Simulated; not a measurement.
Input file:

```yaml
crystal:
  periodic: [false, false, false]
  atoms:
    - {symbol: In, position_ang: [0.000000, 0.000000, -0.054448]}
    - {symbol: O, position_ang: [0.000000, 0.000000, -1.753448]}
    - {symbol: O, position_ang: [0.000000, 0.000000, 1.807897]}
basis:
  gaussian: {orbitals: def2-SVP}
magnetization: {spin_polarized: false, initial_magnetization: 1}
hamiltonian: {xc: hf}
accuracy: high
scf: {lower_state_search: off}
output: {forces: true, orbitals: {seedname: orbitals}}
```

```sh
$ dft run in.yaml --threads 1 --pin off --events-out ev --progress --plain --max-ram 2393MiB
```

The program prints:

```
these checks for a lower state are left out or cut short: stability, starts, cluster_reference, orbital_swaps, neighbouring_geometries, increment
1161 factors; integrals over basis functions are off by at most 3.3e-9 eV
mean field evaluation 1: about -9209.1004 eV, gradient 4.4e1 eV
mean field evaluation 2: about -9209.1312 eV, gradient 4.4e1 eV
mean field evaluation 4: about -9214.6264 eV, gradient 7.6e0 eV
mean field evaluation 8: about -9214.8258 eV, gradient 2.5e-1 eV
mean field evaluation 16: about -9214.8267 eV, gradient 1.3e-8 eV
mean field -9214.82673719 eV, -338.6386365577 hartree, gradient 1.3e-8 eV, S^2 0.750000; 0 other end points of the search recorded, 0 dependent functions left out
the calculation of the forces begins
reference -9214.82673719 eV, -338.6386365577 hartree; 19, 18 occupied and 35, 36 virtual orbitals, 1161 factors
Total energy: -9214.82673719 eV, -338.6386365577 hartree
Atom 0 at     0.000000     0.000000    -0.054448 Å, force     0.000000    -0.000000     3.114704 eV/Å
Atom 1 at     0.000000     0.000000    -1.753448 Å, force    -0.000000     0.000000    -6.678257 eV/Å
Atom 2 at     0.000000     0.000000     1.807897 Å, force    -0.000000    -0.000000     3.563553 eV/Å
Dipole moment:    -0.000000    -0.000000     0.689940 e Å
Checks for a lower state left out: stability, starts, cluster_reference, orbital_swaps, neighbouring_geometries, increment
```

Forces (eV/Å):
```
In   0.000  0.000  3.115
O    0.000  0.000 -6.678
O    0.000  0.000  3.564
```

Ran on 1 thread of Intel Xeon Platinum 8375C, shared host: 1.9 s wall, 0.13 GiB peak host memory.
